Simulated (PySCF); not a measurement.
Substituent effects on chemical shifts

Parent skeleton `[cH:1]1[cH:2][cH:3][n:4][cH:5][cH:6]1`; one hydrogen on atom 3 is replaced by X. Hydrogens on one atom are averaged.

[PySCF 2.14.0 with density-fitted response routines: geometry from GFN2-xTB; NMR shieldings at PBE0/pcSseg-1/GIAO; no solvent; a single conformation; rapidly exchanging positions averaged; non-relativistic Hamiltonian]

Shifts are taken against calculated references (same method and geometry level): $^{13}$C (186.93 ppm) and $^{1}$H (31.72 ppm) against TMS; $^{15}$N (267.73 ppm) vs NH3.

Parent (X = H): C1 141.4, C2 128.5, C3 156.1, N4 361.9, C5 156.1, C6 128.5, H(C1) 7.93, H(C2) 7.42, H(C5) 9.00 ppm. Effects are Δδ = δ(X) − δ(H), positive for deshielding.

Task: Order these by the shift of C2, most shielded first.
A. X = vinyl
B. X = SO3-
C. X = propynyl
D. X = OCHF2
E. X = isopropenyl

Result: D (-11.9 ppm), E (-5.4 ppm), B (-1.8 ppm), A (-0.2 ppm), C (+5.1 ppm).

Task: Order these by the shift of H(C1), most shielded first.
A. X = SO3-
B. X = CH2SiH3
C. X = COCH3

Result: A (-0.45 ppm), B (-0.10 ppm), C (+0.21 ppm).

Task: Order these by the shift of C3, most shielded first.
A. X = CH2SiH3
B. X = SO3-
C. X = COCH3
D. X = tBu
E. X = propynyl
F. X = isopropenyl

Result: E (-7.1 ppm), C (+1.2 ppm), F (+5.3 ppm), A (+11.4 ppm), D (+19.2 ppm), B (+25.6 ppm).

Experimental scales use liquid or dissolved standards, which lie at an offset from isolated NH3 (liquid NH3: subtract about 20 ppm). Unscaled 15N shifts of sp2 nitrogen come out 20 to 40 ppm too high even then.

Timing: 10 timed runs behind this (PBE0/pcSseg-1 NMR shielding; inputs of 11 to 23 atoms) took 8 to 53 s of wall time each (median 30 s), on one thread (processor not recorded).
